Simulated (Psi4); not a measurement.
# C2H2FN (fluoroacetonitrile): HF-D3(BJ)/6-311++G(d,p) (density fitting)

Aim: the vertical singlet–triplet gap of C2H2FN (fluoroacetonitrile) at HF-D3(BJ)/6-311++G** (density fitting), from 2 runs. 

The calculation is run with Psi4 1.11.

2 further runs of the same task are left out: 1 that didn't finish, 1 set aside as unsound or not needed.

## (1) The system as given

C2H2FN has 6 atoms, charge 0, and is taken as a singlet. As SMILES, `N#CCF`. Geometry: relaxed at PBE0-D4/def2-TZVP.

Bond lengths: N1–C2 1.148 Å, C2–C3 1.461 Å, C3–F4 1.369 Å, C3–H5 1.094 Å, C3–H6 1.094 Å. Angles: N1–C2–C3 178.6°, C2–C3–F4 110.8°, C2–C3–H5 109.3°, C2–C3–H6 109.3°, F4–C3–H5 109.1°, F4–C3–H6 109.1°, H5–C3–H6 109.3°.

## (2) A single-point energy at HF-D3(BJ)/6-311++G(d,p) (density fitting)

job.dat reads:

```
memory 1600 mb

molecule m {
  0 1
  N     -1.529900    -1.437900     0.378100
  C     -0.705300    -0.665400     0.173900
  C      0.326600     0.340600    -0.065100
  F      1.299700    -0.150000    -0.893200
  H      0.778700     0.627700     0.888400
  H     -0.127700     1.220900    -0.528300
  symmetry c1
}

set {
  basis     6-311++G**
  reference rhf
  scf_type  mem_df
}

energy_value, wavefunction = energy("hf-d3bj2b", return_wfn=True)
```

Started as:

```sh
$ psi4 -n 1 job.dat job.out
```

job.out:

```text
[...]
  Running in c1 symmetry.
[...]
  Nuclear repulsion =  100.217958129320351
[...]
  Multiplicity = 1
[...]
  Nalpha       = 15
  Nbeta        = 15
[...]
    Number of basis functions: 102
[...]
   @DF-RHF iter   1:  -230.76443612153750   -9.85257e-01   4.15361e-03 ADIIS/DIIS
[...]
   @DF-RHF iter   9:  -230.85424855007744   -2.62760e-08   4.79044e-07 DIIS
[...]
    Orbital Energies [Eh]
    ---------------------
    Doubly Occupied:
       1A    -26.328505     2A    -15.601040     3A    -11.386972
       4A    -11.297285     5A     -1.644281     6A     -1.250971
       7A     -1.050093     8A     -0.789963     9A     -0.758258
      10A     -0.743599    11A     -0.632721    12A     -0.600969
      13A     -0.576366    14A     -0.499427    15A     -0.487341
[...]
  @DF-RHF Final Energy:  -230.85424855007744
   => Energetics <=
    Nuclear Repulsion Energy =            100.2179581293203512
    One-Electron Energy =                -514.7934795872552058
    Two-Electron Energy =                 183.7489608273128852
    Total Energy =                       -230.8542485500774433
[...]
 Multipole Moments:
 ------------------------------------------------------------------------------------
     Multipole            Electronic (a.u.)      Nuclear  (a.u.)        Total (a.u.)
 ------------------------------------------------------------------------------------
 L = 1.  Multiply by 2.5417464519 to convert [e a0] to [Debye]
 Dipole X            :          1.0606892           -0.6015948            0.4590944
 Dipole Y            :         -0.9888691            2.2723839            1.2835148
 Dipole Z            :         -1.0928518            1.3365454            0.2436935
 Magnitude           :                                                    1.3847615
[...]
```

It took 4.2 s on 1 thread of AMD EPYC 7B13 (Zen 3), shared host; peak memory 0.24 GiB.

## (3) The triplet

input.json reads:

```json
{
 "schema_name": "qcschema_input",
 "schema_version": 1,
 "molecule": {
  "schema_name": "qcschema_molecule",
  "schema_version": 2,
  "symbols": ["N", "C", "C", "F", "H", "H"],
  "geometry": [-2.891092, -2.71723719, 0.71450545, -1.33282384, -1.25742376, 0.32862337, 0.61718455, 0.64364072, -0.12302117, 2.45607704, -0.28345892, -1.68790337, 1.47152973, 1.18618109, 1.67883269, -0.24131803, 2.30716663, -0.99834231],
  "molecular_charge": 0,
  "molecular_multiplicity": 3,
  "fix_symmetry": "c1"
 },
 "driver": "energy",
 "model": {
  "method": "hf-d3bj2b",
  "basis": "6-311++G**"
 },
 "keywords": {
  "reference": "uhf",
  "scf_type": "mem_df"
 }
}
```

Started as:

```sh
$ psi4 --qcschema input.json -n 1 --memory 1600MB
```

stdout:

```text
[...]
  Running in c1 symmetry.
[...]
  Nuclear repulsion =  100.217958228841468
[...]
  Multiplicity = 3
[...]
  Nalpha       = 16
  Nbeta        = 14
[...]
    Number of basis functions: 102
[...]
   @DF-UHF iter   1:  -230.39981627595611   -6.20637e-01   4.62801e-03 ADIIS/DIIS
[...]
   @DF-UHF iter  13:  -230.62987126405991   -8.11987e-08   9.40365e-07 DIIS
[...]
   @S^2 Observed:                2.019899721E+00
[...]
    Orbital Energies [Eh]
    ---------------------
    Alpha Occupied:
       1A    -26.297648     2A    -15.621818     3A    -11.374246
       4A    -11.322096     5A     -1.625150     6A     -1.349185
       7A     -1.048797     8A     -0.792080     9A     -0.743985
      10A     -0.743184    11A     -0.652426    12A     -0.632359
      13A     -0.621646    14A     -0.593066    15A     -0.552517
      16A     -0.248785
    Alpha Virtual:
      17A      0.034339    18A      0.058605    19A      0.078179
      20A      0.104584    21A      0.110210    22A      0.132587
      23A      0.137061    24A      0.137691    25A      0.164545
[...]
  @DF-UHF Final Energy:  -230.62987126405991
   => Energetics <=
    Nuclear Repulsion Energy =            100.2179582288414679
    One-Electron Energy =                -514.5992455084242465
    Two-Electron Energy =                 183.7791039350023823
    Total Energy =                       -230.6298712640599149
  UHF NO Occupations:
  HONO-2 :   14  A 1.9957315
  HONO-1 :   15  A 1.0000000
[...]
 Multipole Moments:
 ------------------------------------------------------------------------------------
     Multipole            Electronic (a.u.)      Nuclear  (a.u.)        Total (a.u.)
 ------------------------------------------------------------------------------------
 L = 1.  Multiply by 2.5417464519 to convert [e a0] to [Debye]
 Dipole X            :          0.6966576           -0.6015948            0.0950628
 Dipole Y            :         -1.2481287            2.2723839            1.0242552
 Dipole Z            :         -0.9685019            1.3365454            0.3680435
 Magnitude           :                                                    1.0925162
[...]
```

The result, in JSON:

```text
{
 "driver": "energy",
 "model": {
  "method": "hf-d3bj2b",
  "basis": "6-311++G**"
 },
 "success": true,
 "return_result": -230.62987126405991,
 "properties": {
  "calcinfo_nbasis": 102,
  "calcinfo_nmo": 102,
  "calcinfo_nalpha": 16,
  "calcinfo_nbeta": 14,
  "calcinfo_natom": 6,
  "nuclear_repulsion_energy": 100.21795822884147,
  "return_energy": -230.62987126405991,
  "scf_one_electron_energy": -514.5992455084242,
  "scf_two_electron_energy": 183.77910393500238,
  "scf_dispersion_correction_energy": -0.0276879194794791,
  "scf_dipole_moment": [0.0950627747370616, 1.024255230442825, 0.36804345630102286],
  "scf_total_energy": -230.62987126405991,
  "scf_iterations": 13
 }
}
```

Run time: 4.8 s. Hardware: 1 thread of AMD EPYC 7B13 (Zen 3), shared host; peak memory 0.27 GiB.

## (4) Outcome

Level: HF-D3(BJ)/6-311++G** (density fitting).

| quantity | value |
| --- | --- |
| singlet: total energy | -230.85425 Eh |
| singlet: dipole moment | 3.52 D |
| singlet: HOMO energy | -13.26 eV |
| singlet: LUMO energy | 0.89 eV |
| singlet: HOMO–LUMO gap | 14.16 eV |
| singlet: dispersion energy | -72.69 kJ/mol |
| triplet: total energy | -230.62987 Eh |
| triplet: dipole moment | 2.78 D |
| triplet: HOMO energy (highest over α and β) | -6.77 eV |
| triplet: LUMO energy (lowest over α and β) | -1.63 eV |
| triplet: dispersion energy | -72.69 kJ/mol |
| triplet: ⟨S²⟩ | 2.020 |
| vertical energy of the triplet above the singlet | 6.106 eV |

**Reading.** At this shape the triplet lies 6.11 eV (141 kcal/mol) above the singlet.
